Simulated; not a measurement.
Ideal-gas functions of AlH$_{3}$O, SMILES `[OH][AlH2]` at 400 K and 1 bar, from a frequency run at PBE0-D4/def2-TZVP.

Molar mass 46.01 g/mol, point group Cs (symmetry number 1), electronic degeneracy 1, moments of inertia 4.517, 35.228, 39.745 u Å². Harmonic wavenumbers (cm⁻¹, unscaled): 433, 488, 617, 671, 768, 865, 1929, 1964, 3961.

Use S(trans) = R[1.5 ln M + 2.5 ln T − 1.1517]; rotational temperatures θ = 24.2544 K / I; S(rot) = R[ln(√π/σ · √(T³/θAθBθC)) + 1.5]; for each mode x = 1.438777 ν̃/T, S = R[x/(eˣ − 1) − ln(1 − e⁻ˣ)] and H = RT x/(eˣ − 1); 1 cm⁻¹ = 0.0119627 kJ/mol; R = 8.31446 J/(mol·K).

Problem. By hand: the entropy, in J/(mol·K).

Solution. Translation 162.7. Rotation: θ = 5.3696, 0.6885, 0.6103 K, giving 88.6. Vibration, mode by mode: 5.42, 4.63, 3.21, 2.75, 2.09, 1.58, 0.06, 0.06, 0.00, in all 19.8. Electronic 0.0. Sum 271.1 J/(mol·K).

Problem. By hand: H − E and G − E in kJ/mol, counted from the electronic energy.

Solution. Zero-point energy ½ × 11696 × 0.0119627 = 70.0; thermal vibration 5.4; translation, rotation and pV give 4 RT = 13.3. H − E = 88.7 kJ/mol, and G − E = 88.7 − 400 × 271.1/1000 = -19.7 kJ/mol.

Vibration gives 7 % of the entropy.

Wall times of runs on this molecule (5 atoms): PBE0-D4/def2-TZVP relaxation, 2.9 s; PBE0-D4/def2-TZVP vibrational analysis, 22 s. They ran on 2 threads (processor not recorded). The program was a development build.
